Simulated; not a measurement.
System: CH3NO, net charge 0, triplet state. 
Geometry from a B3LYP-D3(BJ)/def2-TZVP optimisation:
```
N
H 1 1.0137
H 1 1.0200 2 110.23
C 1 1.4346 2 111.94 3 -130.47
O 4 1.3172 1 104.40 2 55.04
H 4 1.0892 5 120.16 1 -133.54
```
Charge 0, spin multiplicity 3.

Parts of the frozen-core correlation energy in cc-pVDZ (hartree). Frozen orbitals: 3; correlated occupied orbitals by spin: 10 and 8; virtual: 44 and 46.

```
term                            value
-------------------------  ----------
reference (HF)             -168.83512
MP2 opposite-spin            -0.31875
MP2 same-spin                       …
CCSD correlation             -0.46747
(T)                                 …
T1 diagnostic                   0.038
largest doubles amplitude       0.041
<S^2> of the reference              …
```

Task: Some entries are withheld; supply them.

Result: 
- MP2 same-spin, value: -0.10947
- (T), value: -0.01323
- <S^2> of the reference, value: 2.014
